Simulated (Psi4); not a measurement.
# NO2F (nitryl fluoride): PBE0/aug-cc-pVTZ (density fitting, sweep point 2)

Aim: the vertical singlet–triplet gap of NO2F (nitryl fluoride) at PBE0/aug-cc-pVTZ (density fitting, sweep point 2), from 2 runs. 

The results are computed with Psi4 1.11.

## 1. The structure to begin with

NO2F has 4 atoms, charge 0, and is taken as a singlet. As SMILES, `O=[N+]([O-])F`. The coordinates come from a PBE0-D4/def2-TZVP relaxation.

Bond lengths: O1–N2 1.170 Å, N2–O3 1.170 Å, N2–F4 1.442 Å. Angles: O1–N2–O3 135.6°, O1–N2–F4 112.2°, O3–N2–F4 112.2°.

## 2. The energy at PBE0/aug-cc-pVTZ (density fitting, sweep point 2)

File fno2.inp:

```
memory 1600 mb

molecule {
  0 1
  O      0.188290     0.469930     1.120250
  N      0.079720    -0.071800     0.089140
  O      0.476580    -1.068680    -0.376880
  F     -0.744590     0.670550    -0.832510
  symmetry c1
}

set basis aug-cc-pVTZ
set puream true
set scf_type df
set dft_radial_points 99
set dft_spherical_points 590

e_tot, wfn = energy("pbe0", return_wfn=True)
```

Command:

```console
psi4 -n 1 fno2.inp fno2.out
```

fno2.out:

```text
[...]
  Running in c1 symmetry.
[...]
  Nuclear repulsion =  124.476506262533732
[...]
  Multiplicity = 1
[...]
  Nalpha       = 16
  Nbeta        = 16
[...]
    Number of basis functions: 184
[...]
   @DF-RKS iter   1:  -304.56309979699228   -9.66285e-03   3.80292e-03 ADIIS/DIIS
[...]
   @DF-RKS iter   8:  -304.71063331589340   -2.60582e-08   2.93129e-07 DIIS
[...]
    Orbital Energies [Eh]
    ---------------------
    Doubly Occupied:
       1A    -24.830758     2A    -19.328440     3A    -19.328425
       4A    -14.741911     5A     -1.403045     6A     -1.246699
       7A     -1.213598     8A     -0.744580     9A     -0.657018
      10A     -0.655906    11A     -0.616958    12A     -0.487975
      13A     -0.469240    14A     -0.428499    15A     -0.410680
      16A     -0.385115
[...]
  @DF-RKS Final Energy:  -304.71063331589340
   => Energetics <=
    Nuclear Repulsion Energy =            124.4765062625337322
    One-Electron Energy =                -666.0262473693799166
    Two-Electron Energy =                 262.7163464614819191
    DFT Exchange-Correlation Energy =     -25.8772386705291204
    Empirical Dispersion Energy =           0.0000000000000000
    VV10 Nonlocal Energy =                  0.0000000000000000
    Total Energy =                       -304.7106333158934035
[...]
 Multipole Moments:
 ------------------------------------------------------------------------------------
     Multipole            Electronic (a.u.)      Nuclear  (a.u.)        Total (a.u.)
 ------------------------------------------------------------------------------------
 L = 1.  Multiply by 2.5417464519 to convert [e a0] to [Debye]
 Dipole X            :         -0.5975339            0.6708565            0.0733226
 Dipole Y            :          0.5380770           -0.6041481           -0.0660711
 Dipole Z            :         -0.6681294            0.7500699            0.0819405
 Magnitude           :                                                    0.1282803
[...]
```

It took 21 s on 1 thread of Intel Xeon at 2.70GHz, shared host; peak memory 0.87 GiB.

## 3. The triplet, same level

File input.in:

```
memory 1600 mb

molecule {
  0 3
  O      0.188290     0.469930     1.120250
  N      0.079720    -0.071800     0.089140
  O      0.476580    -1.068680    -0.376880
  F     -0.744590     0.670550    -0.832510
  symmetry c1
}

set {
  basis aug-cc-pVTZ
  reference uks
  puream true
  scf_type df
  dft_radial_points 99
  dft_spherical_points 590
  maxiter 100
}

E, wfn = energy('pbe0', return_wfn=True)
```

Command:

```console
psi4 -i input.in -o input.out -n 1
```

input.out:

```text
[...]
  Running in c1 symmetry.
[...]
  Nuclear repulsion =  124.476506262533732
[...]
  Multiplicity = 3
[...]
  Nalpha       = 17
  Nbeta        = 15
[...]
    Number of basis functions: 184
[...]
   @DF-UKS iter   1:  -304.45230525038164    1.01132e-01   2.65719e-03 ADIIS/DIIS
[...]
   @DF-UKS iter  11:  -304.54064530489393   -5.29565e-08   3.17840e-07 DIIS
[...]
   @S^2 Observed:                2.023034082E+00
[...]
    Orbital Energies [Eh]
    ---------------------
    Alpha Occupied:
       1A    -24.832246     2A    -19.357808     3A    -19.357806
       4A    -14.648273     5A     -1.405845     6A     -1.247994
       7A     -1.232554     8A     -0.753187     9A     -0.676635
      10A     -0.670008    11A     -0.634326    12A     -0.508349
      13A     -0.474969    14A     -0.462461    15A     -0.458442
      16A     -0.441009    17A     -0.213146
    Alpha Virtual:
      18A     -0.027378    19A      0.031045    20A      0.054869
      21A      0.060901    22A      0.069773    23A      0.120001
      24A      0.126746    25A      0.129752    26A      0.144476
[...]
  @DF-UKS Final Energy:  -304.54064530489393
   => Energetics <=
    Nuclear Repulsion Energy =            124.4765062625337322
    One-Electron Energy =                -665.9956944574964837
    Two-Electron Energy =                 262.8893429895709346
    DFT Exchange-Correlation Energy =     -25.9108000995020902
    Empirical Dispersion Energy =           0.0000000000000000
    VV10 Nonlocal Energy =                  0.0000000000000000
    Total Energy =                       -304.5406453048939284
[...]
 Multipole Moments:
 ------------------------------------------------------------------------------------
     Multipole            Electronic (a.u.)      Nuclear  (a.u.)        Total (a.u.)
 ------------------------------------------------------------------------------------
 L = 1.  Multiply by 2.5417464519 to convert [e a0] to [Debye]
 Dipole X            :         -0.5787952            0.6708565            0.0920613
 Dipole Y            :          0.5212366           -0.6041481           -0.0829115
 Dipole Z            :         -0.6471333            0.7500699            0.1029366
 Magnitude           :                                                    0.1610762
[...]
```

Wall time 46 s (1 thread of Intel Xeon at 2.70GHz, shared host); peak memory 0.87 GiB.

## 4. Results

At PBE0/aug-cc-pVTZ (density fitting, sweep point 2):

| quantity | value |
| --- | --- |
| singlet: total energy | -304.71063 Eh |
| singlet: dipole moment | 0.33 D |
| singlet: HOMO energy | -10.48 eV |
| singlet: LUMO energy | -2.63 eV |
| singlet: HOMO–LUMO gap | 7.85 eV |
| triplet: total energy | -304.54065 Eh |
| triplet: dipole moment | 0.41 D |
| triplet: HOMO energy (highest over α and β) | -5.80 eV |
| triplet: ⟨S²⟩ | 2.023 |
| vertical energy of the triplet above the singlet | 4.626 eV |

At this shape the triplet lies 4.63 eV (107 kcal/mol) above the singlet.
